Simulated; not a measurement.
The input, for the program:

```yaml
crystal:
  periodic: [false, false, false]
  atoms:
    - {symbol: O, position_ang: [0.000000, 0.000000, 0.146067]}
    - {symbol: Be, position_ang: [0.000000, 0.000000, -1.235633]}
    - {symbol: H, position_ang: [0.000000, 0.000000, 1.089567]}
basis:
  gaussian: {orbitals: 6-31G}
total_charge: 1
magnetization: {spin_polarized: false, initial_magnetization: 2}
correlation: {method: bccd_t, electrons: outside_noble_gas}
```

```sh
$ dft run in.yaml --threads 1 --pin off --events-out ev --progress --plain --max-ram 2393MiB
```

Q: Roughly how long does this take on 1 thread of Arm Neoverse V2, shared host, and how much host memory?

A: 0.36 s wall and 0.07 GiB.

```
232 factors; integrals over basis functions are off by at most 2.7e-4 eV
mean field evaluation 1: about -2437.2764 eV, gradient 3.4e1 eV
mean field evaluation 2: about -2437.2841 eV, gradient 3.3e1 eV
mean field evaluation 4: about -2440.0747 eV, gradient 1.6e0 eV
mean field evaluation 8: about -2440.0961 eV, gradient 3.5e-4 eV
mean field evaluation 16: about -2440.0957 eV, gradient 2.5e-1 eV
mean field evaluation 32: about -2440.0961 eV, gradient 1.3e-2 eV
mean field evaluation 64: about -2436.1550 eV, gradient 1.8e0 eV
mean field -2440.09606549 eV, -89.6718764503 hartree, gradient 8.0e-6 eV, S^2 2.000000; 2 other end points of the search recorded, 0 dependent functions left out
2 core orbitals not correlated: weight in the atoms' cores, before any rotation towards them, 1.000 or more for the frozen orbitals, at most 0.000 for the correlated occupied ones
reference -2440.09606549 eV, -89.6718764503 hartree; 5, 3 occupied and 13, 15 virtual orbitals, 232 factors
second order -2.38651794 eV of doubles, -0.02260814 eV of singles
cycle   1  -2.58625003 eV  change   -1.8e-1 eV  update   3.7e-2
cycle   2  -2.66446636 eV  change   -7.8e-2 eV  update   1.4e-2
cycle   3  -2.68763086 eV  change   -2.3e-2 eV  update   6.7e-3
cycle   4  -2.68777936 eV  change   -1.5e-4 eV  update   2.4e-3
cycle   5  -2.68848414 eV  change   -7.0e-4 eV  update   7.3e-4
cycle   6  -2.68870868 eV  change   -2.2e-4 eV  update   2.3e-4
cycle   7  -2.68875813 eV  change   -4.9e-5 eV  update   7.2e-5
cycle   8  -2.68877102 eV  change   -1.3e-5 eV  update   2.1e-5
cycle   9  -2.68876540 eV  change    5.6e-6 eV  update   7.1e-6
perturbative correction -0.03294315 eV, -0.0012106386 hartree
Total energy: -2442.81777404 eV, -89.7718973948 hartree
```

For the same geometry and basis full CI lies 8.5 meV lower.
